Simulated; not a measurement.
1T (CdI2-type) TiS2 was calculated with r²SCAN (plane waves, PAW).

Run with plane-wave cutoff 600 eV, 12×12×8 k mesh (along the axes of the cell as run), Fermi–Dirac smearing 0.1 eV, finite displacements, no spin polarisation, scalar-relativistic PAW data made under PBE.

The cell has the measured lattice parameters. Conventional cell: a = 3.4090 Å, b = 3.4090 Å, c = 5.7050 Å, α = 90.00°, β = 90.00°, γ = 120.00°.

Harmonic phonon frequencies (cm⁻¹; i marks an imaginary mode):

```json
[
 {"q point": "Γ", "frequencies": "0 0 0 147 147 251 251 343 379"},
 {"q point": "M", "frequencies": "59 103 191 215 244 284 289 336 383"},
 {"q point": "A", "frequencies": "39 39 72 154 154 248 248 334 405"}
]
```

No imaginary mode appears at these points.

Note: the cell isn't this level's own, so it is under some stress, which shifts stiffness and frequencies.

The program is a code for electronic structure.
